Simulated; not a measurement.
Input file:

```yaml
crystal:
  periodic: [false, false, false]
  atoms:
    - {symbol: B, position_ang: [0.000000, -0.081894, 0.000000]}
    - {symbol: H, position_ang: [0.000000, 0.439190, -1.091073]}
    - {symbol: H, position_ang: [0.000000, 0.439190, 1.091073]}
basis:
  gaussian: {orbitals: aug-cc-pVDZ}
magnetization: {spin_polarized: false, initial_magnetization: 3}
correlation: {method: mp4, electrons: outside_noble_gas}
scf: {omitted_lower_state_checks: [cluster_reference]}
output: {forces: true}
```

```sh
$ dft run in.yaml --threads 1 --pin off --events-out ev --progress --plain --max-ram 2393MiB
```

Question: What does the program do with this input?

Answer: Refused. The input was made wrong on purpose (a method name that the input doesn't accept), so the run isn't a sound calculation of what was asked.
```
Error: YAML parse error: error: line 10 column 23: unknown variant `mp4`, expected one of mp2, rpa, ccsd, ccsd_t, bccd, bccd_t, ccsdt, ccsdt_q, ccsdt_q_b, ccsdtq, fci, sc_nevpt2, fic_nevpt4_sd, fic_mrcisd_q, fic_mrcisd_q_relaxed
  --> <input>:10:23
   |
 8 |   gaussian: {orbitals: aug-cc-pVDZ}
 9 | magnetization: {spin_polarized: false, initial_magnetization: 3}
10 | correlation: {method: mp4, electrons: outside_noble_gas}
   |                       ^ unknown variant `mp4`, expected one of mp2, rpa, ccsd, ccsd_t, bccd, bccd_t, ccsdt, ccsdt_q, ccsdt_q_b, ccsdtq, fci, sc_nevpt2, fic_nevpt4_sd, fic_mrcisd_q, fic_mrcisd_q_relaxed
11 | scf: {omitted_lower_state_checks: [cluster_reference]}
12 | output: {forces: true}
   |
```

Run time: the CCSD(T)/aug-cc-pVDZ run behind this (3 atoms in its input) lasted 0.03 s of wall time on one thread of Intel Xeon at 2.6 GHz. The host was shared with other jobs. The program was a development build.
